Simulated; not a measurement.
**GaB2: from a trial structure to a relaxed crystal**

The calculation used an electronic-structure code, DFT PBE, scalar-relativistic, plane waves, PAW. Cutoff 420 eV, Γ-centred k mesh, Gaussian smearing, no spin polarisation in the final step.

GaB2 was placed on the quartz structure type (P3_221, No. 154), with Ga in place of Si, B in place of O, at a guessed volume.

```
CELL_PARAMETERS angstrom
4.94236 0.00000 0.00000
-2.47118 4.28021 0.00000
0.00000 0.00000 5.43689
ATOMIC_POSITIONS crystal
Ga 0.46870 0.00000 0.66667
Ga 0.00000 0.46870 0.33333
Ga 0.53130 0.53130 0.00000
B 0.41690 0.26590 0.11960
B 0.73410 0.15100 0.78627
B 0.84900 0.58310 0.45293
B 0.26590 0.41690 0.88040
B 0.15100 0.73410 0.21373
B 0.58310 0.84900 0.54707
```

Cell and atoms relax at zero pressure; the relaxation can't lower the symmetry of the start. After a coarse first stage the cell is made exact in the group found at 0.06 Å.

Energies over the elements count from the elements' standard structures at the same level, with no empirical corrections.

Q: What does it relax into?

A: It keeps P3_221 (No. 154), but not the shape of the type it started on. Conventional cell: a = 5.741 Å, c = 4.306 Å. Around Ga lie 2 B at 2.09 Å and 2 B at 2.24 Å; around B lie 2 B at 1.63–1.67 Å.

```xyz
9
Lattice="5.7414 0.0000 0.0000 -2.8707 4.9722 0.0000 0.0000 0.0000 4.3064" Properties=species:S:1:pos:R:3 pbc="T T T"
Ga    2.5156    0.0000    2.8709
Ga   -1.2578    2.1785    1.4355
Ga    1.6129    2.7937    0.0000
B     1.2865    0.5862    0.1507
B     4.5905    0.8210    3.0217
B     2.7351    3.5649    1.5862
B    -0.1356    1.4073    4.1557
B    -1.5842    4.3860    1.2848
B     1.7198    4.1512    2.7202
```

Q: What are its volume, energy, density and gap?

A: The volume per atom is 13.66 Å³. The density is 3.70 g/cm³, the energy over the elements is 0.63 eV/atom and the gap on the 12×12×10 mesh is 0 eV (a metal).

The final run used a 12×12×10 mesh on its 9-atom cell and 0.10 eV smearing. For metals, differences of a few meV/atom aren't resolved. A structure relaxed within its symmetry needn't be a true minimum.

Cost: 3 runs of about 12 core-minutes in all, on Arm Neoverse V1 (shared hosts).